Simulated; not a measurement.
**Nudged elastic band run: B₂H₂O**

Input file:

```yaml
crystal:
  periodic: [false, false, false]
  atoms:
    - { symbol: B, position_ang: [-0.723397, -0.148459, -0.353624] }
    - { symbol: B, position_ang: [0.640548, 0.479453, 0.173829] }
    - { symbol: O, position_ang: [0.214386, -0.856486, 0.465241] }
    - { symbol: H, position_ang: [-1.753413, -0.514194, -0.795342] }
    - { symbol: H, position_ang: [1.621876, 1.039686, 0.509896] }
basis:
  gaussian: { orbitals: "6-31G" }
hamiltonian:
  xc: b3lyp
  dispersion: d4
neb:
  order_check: false
  images: 7
  f_tol: 0.5
  max_iterations: 60
  final_atoms:
    - { symbol: B, position_ang: [-0.29287352, 0.11360626, -0.21228383] }
    - { symbol: B, position_ang: [-0.40300469, 1.75389475, -0.92583208] }
    - { symbol: O, position_ang: [0.84280341, -0.1225245, 0.52967823] }
    - { symbol: H, position_ang: [-1.12161042, -0.75064157, -0.34183154] }
    - { symbol: H, position_ang: [0.97468523, -0.99433494, 0.95026921] }
  initial_path:
    images:
      - { positions_ang: [[-0.723397, -0.148459, -0.353624], [0.640548, 0.479453, 0.173829], [0.214386, -0.856486, 0.465241], [-1.753413, -0.514194, -0.795342], [1.621876, 1.039686, 0.509896]] }
      - { positions_ang: [[-0.71327309, -0.12706364, -0.35636341], [0.60525658, 0.57608382, 0.11496003], [0.2610499, -0.74866465, 0.4487262], [-1.71710936, -0.56148193, -0.75570408], [1.56407597, 0.8611264, 0.54838126]] }
      - { positions_ang: [[-0.70314919, -0.10566828, -0.35910282], [0.56996515, 0.67271463, 0.05609106], [0.3077138, -0.64084329, 0.4322114], [-1.68080571, -0.60876986, -0.71606616], [1.50627595, 0.6825668, 0.58686652]] }
      - { positions_ang: [[-0.69302528, -0.08427292, -0.36184223], [0.53467373, 0.76934545, -0.0027779], [0.3543777, -0.53302194, 0.41569659], [-1.64450207, -0.65605779, -0.67642824], [1.44847592, 0.5040072, 0.62535178]] }
      - { positions_ang: [[-0.68290138, -0.06287756, -0.36458164], [0.4993823, 0.86597626, -0.06164687], [0.4010416, -0.42520058, 0.39918179], [-1.60819843, -0.70334572, -0.63679032], [1.3906759, 0.3254476, 0.66383704]] }
      - { positions_ang: [[-0.58539441, -0.01875661, -0.32650719], [0.27378556, 1.08795588, -0.27769317], [0.51148205, -0.34953156, 0.4318059], [-1.48655143, -0.71516968, -0.56305063], [1.28667823, -0.00449803, 0.73544509]] }
      - { positions_ang: [[-0.48788745, 0.02536435, -0.28843273], [0.04818881, 1.3099355, -0.49373948], [0.6219225, -0.27386254, 0.46443001], [-1.36490443, -0.72699364, -0.48931093], [1.18268056, -0.33444367, 0.80705313]] }
      - { positions_ang: [[-0.39038049, 0.0694853, -0.25035828], [-0.17740794, 1.53191513, -0.70978578], [0.73236296, -0.19819352, 0.49705412], [-1.24325742, -0.73881761, -0.41557123], [1.0786829, -0.6643893, 0.87866117]] }
      - { positions_ang: [[-0.29287352, 0.11360626, -0.21228383], [-0.40300469, 1.75389475, -0.92583208], [0.84280341, -0.1225245, 0.52967823], [-1.12161042, -0.75064157, -0.34183154], [0.97468523, -0.99433494, 0.95026921]] }
```

Command:

```bash
$ dft run input.yaml --threads 1 --pin off --max-ram 2048MiB --backend cpu --events-out ev --progress --plain --runs-dir out
```

Output, in part (warnings, iteration lines, the closing report on the highest movable image, with atoms numbered from 0):

```
NEB end point (image 0): max|allowed force component| = 3.295e-3 eV/Å (the criterion of neb.relax_end_points is 1.000e-1)
NEB end point (image 8): max|allowed force component| = 2.110e-3 eV/Å (the criterion of neb.relax_end_points is 1.000e-1)
NEB iter   1: max|band force component| = 4.275e1 eV/Å  barrier→ = 10.8562 eV  barrier← = 7.5728 eV  Δτ_max = 0.1992 Å  (283 SCF iters)
NEB iter   2: max|band force component| = 5.798e0 eV/Å  barrier→ = 5.1693 eV  barrier← = 1.8860 eV  Δτ_max = 0.1970 Å  (193 SCF iters)
NEB iter   3: max|band force component| = 3.801e0 eV/Å  barrier→ = 4.3524 eV  barrier← = 1.0690 eV  Δτ_max = 0.1956 Å  (193 SCF iters)
NEB iter   4: max|band force component| = 7.315e0 eV/Å  barrier→ = 4.2469 eV  barrier← = 0.9636 eV  Δτ_max = 0.1005 Å  (197 SCF iters)
NEB iter   5: max|band force component| = 1.528e0 eV/Å  barrier→ = 3.8865 eV  barrier← = 0.6031 eV  Δτ_max = 0.2000 Å  (188 SCF iters)
NEB iter   6: max|band force component| = 3.590e0 eV/Å  barrier→ = 4.1506 eV  barrier← = 0.8672 eV  Δτ_max = 0.0956 Å  (199 SCF iters)
NEB iter   7: max|band force component| = 8.501e-1 eV/Å  barrier→ = 3.9135 eV  barrier← = 0.6301 eV  Δτ_max = 0.0699 Å  (187 SCF iters)
NEB iter   8: max|band force component| = 3.077e-1 eV/Å  barrier→ = 3.9085 eV  barrier← = 0.6251 eV  CI = image 6  Δτ_max = 0.0000 Å  (359 SCF iters)
Total energy: -3426.92769049 eV, -125.9372697703 hartree
Atom 0 at    -0.525382    -0.009823    -0.293704 Å, force     0.098422     0.100770     0.005286 eV/Å
Atom 1 at    -0.008057     1.646809    -0.660228 Å, force    -0.108480     0.065506    -0.084518 eV/Å
Atom 2 at     0.586363    -0.295020     0.453850 Å, force     0.067725     0.169753    -0.026324 eV/Å
Atom 3 at    -1.398356    -0.807898    -0.477996 Å, force     0.054064    -0.081070     0.067847 eV/Å
Atom 4 at     1.345431    -0.534069     0.978078 Å, force    -0.111731    -0.254959     0.037708 eV/Å
Dipole moment:     0.160492    -0.535222     0.304422 e Å
```

It converged. The threshold of 0.5 eV/Å is loose, so the images may lie well off the minimum-energy path. The profile has 2 maxima (images 3, 6) with wells between them (image 5): this band takes more than one step, which may be the mechanism or a detour left from its start path. Neighbouring images differ by up to 1.7 eV, so the band resolves the path poorly. The order of the point at the top wasn't checked. The orbitals stay closed-shell, which can raise the energy where a bond breaks towards radicals; this wasn't checked here. Limits of this set-up: no polarisation functions.

Final band (atoms are numbered from 1 in the order of the input):

```
image  path coordinate (Å)  energy (eV)  B2–O3 (Å)  B2–H5 (Å)  O3–H5 (Å)
    0                 0.00         0.00       1.43       1.18       2.36
    1                 0.49         0.86       1.56       1.15       1.97
    2                 0.98         2.56       1.87       1.24       1.59
    3                 1.48         3.67       2.07       1.60       1.11
    4                 1.97         3.43       2.41       2.25       1.00
    5                 2.47         3.37       2.71       2.89       0.97
    6                 2.97         3.91       2.32       3.05       0.95
    7                 3.46         3.45       2.35       3.31       0.97
    8                 3.95         3.28       2.68       3.60       0.98
```

Time of the run: 94 s on 1 thread of Intel(R) Xeon(R) Processor @ 2.50GHz (Skylake/Cascade Lake), with other jobs on the host, peak memory 0.097 GiB.
